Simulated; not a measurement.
A nudged elastic band was laid between two geometries of H₄OSi (6 atoms, charge 0, multiplicity 1).

Level of theory: RKS B3LYP-D4/def2-SVP.

- movable images: 5
- climbing image: yes
- spring: 5.0 eV/Å²
- optimiser: quadratic models (default)
- start path: through a guess of the saddle point
- force threshold: 0.03 eV/Å
- iteration limit: 60
- end points: relaxed

Initial state:

```xyz
6
Properties=species:S:1:pos:R:3
Si 0.301 -0.021 0.079
O 0.594 -0.114 1.720
H -0.170 -0.173 2.305
H 1.631 0.055 -0.575
H -0.500 1.189 -0.281
H -0.436 -1.218 -0.430
```

Final state:

```xyz
6
Properties=species:S:1:pos:R:3
Si 0.028 0.193 -0.750
O 0.950 0.141 1.137
H 0.410 -0.304 1.807
H 1.797 -0.329 1.099
H -1.034 1.104 -0.128
H -0.731 -1.087 -0.346
```

Task: What changes between the two ends?

Result: Bonds broken: Si1–H4. Bonds formed: O2–H4.

Task: Give the energies along the band, and the barrier.

Result: The forces met the threshold. The highest image is number 4 of 0 to 6, 316.6 kJ/mol above the first end and 95.0 kJ/mol above the last; the last end lies 221.6 kJ/mol above the first. Beside the main top the profile has a ripple of under 15 meV (maxima at images 1, 4), which may be a very shallow well or noise. Neighbouring images differ by up to 2.1 eV, so the band resolves the path poorly. A vibrational analysis at the climbing image gives one clearly imaginary mode, 1476i cm⁻¹: a first-order saddle point. The orbitals stay closed-shell, which can raise the energy where a bond breaks towards radicals; this wasn't checked here.

| image | path coordinate (Å) | energy (kJ/mol) | Si1–H4 (Å) | O2–H4 (Å) |
| --- | --- | --- | --- | --- |
| 0 | 0.00 | 0.0 | 1.48 | 2.52 |
| 1 | 0.63 | 2.4 | 1.49 | 2.60 |
| 2 | 1.27 | 1.9 | 1.49 | 2.55 |
| 3 | 1.90 | 118.1 | 1.48 | 1.97 |
| 4 | 2.54 | 316.6 | 1.62 | 1.29 |
| 5 | 3.24 | 229.5 | 2.34 | 0.97 |
| 6 | 3.94 | 221.6 | 2.61 | 0.97 |

Task: What is the geometry of the highest image?

Result: 
```xyz
6
Properties=species:S:1:pos:R:3
Si 0.160 0.043 -0.345
O 0.677 0.192 1.515
H 0.594 -0.662 1.974
H 1.515 0.009 0.550
H -0.715 1.246 -0.542
H -0.810 -1.110 -0.332
```

Time of the run: 2.1 min on 1 thread of AMD EPYC 7R43 64-Core Processor (Zen 3), on a shared host, peak memory 0.11 GiB.
